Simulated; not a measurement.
A run for the program: R-PBE/def2-TZVPPD on CH4 (SMILES C) with ghost functions, monomers drawn apart or pushed together. Files ending in .json are basis or fitting sets from the Basis Set Exchange.

Input:
```yaml
crystal:
  periodic: [false, false, false]
  atoms:
    - {symbol: C, position_ang: [0.06534539, 0.01999414, 0.07014808]}
    - {symbol: H, position_ang: [0.93317877, -0.63723233, 0.01232120]}
    - {symbol: H, position_ang: [-0.46566412, -0.15390125, 1.00591265]}
    - {symbol: H, position_ang: [0.39821374, 1.05703365, 0.02351863]}
    - {symbol: H, position_ang: [-0.59431880, -0.18274317, -0.77340044]}
basis:
  gaussian:
    orbitals: def2-TZVPPD.json
    ghost_atoms:
      - {symbol: C, position_ang: [0.44664769, 0.05224373, 4.19373242]}
      - {symbol: N, position_ang: [-0.93675427, -0.35510491, 3.95111001]}
      - {symbol: H, position_ang: [0.61648134, 1.03119196, 3.74305939]}
      - {symbol: H, position_ang: [1.11927571, -0.64984314, 3.69885822]}
      - {symbol: H, position_ang: [0.73545321, 0.11079518, 5.25171187]}
      - {symbol: H, position_ang: [-1.58472956, 0.29014095, 4.38624236]}
      - {symbol: H, position_ang: [-1.11833567, -1.26978227, 4.34599074]}
hamiltonian:
  xc: {name: PBE}
scf: {lower_state_search: off}
```

Output:

```
WARN dft: RAYON_NUM_THREADS=2 ignored (pool sized by the plan → 2); use --threads N
Functional definition: PBE
these checks for a lower state are left out or cut short: stability, starts, cluster_reference, orbital_swaps, neighbouring_geometries, increment
integrals: 0.12 GiB planned
1003 factors; their error is unknown
mean field: 1.16 GiB planned
mean field evaluation 1: about -1093.6325 eV, gradient 5.8e1 eV
mean field evaluation 2: about -1085.3783 eV, gradient 7.3e1 eV
mean field evaluation 4: about -1101.1076 eV, gradient 2.4e-1 eV
mean field evaluation 8: about -1101.0906 eV, gradient 4.4e-1 eV
mean field evaluation 16: about -1101.0908 eV, gradient 4.2e-6 eV
mean field -1101.09077364 eV, -40.4643395852 hartree, gradient 4.2e-6 eV, S^2 0.000000; 0 other end points of the search recorded, 0 dependent functions left out
reference -1101.09080733 eV, -40.4643408231 hartree; 5, 5 occupied and 259, 259 virtual orbitals, 1003 factors
Total energy: -1101.09080733 eV, -40.4643408231 hartree
Checks for a lower state left out: stability, starts, cluster_reference, orbital_swaps, neighbouring_geometries, increment
```

Self-consistency was reached.

Cost: about 2.0 core-seconds (a rough figure).
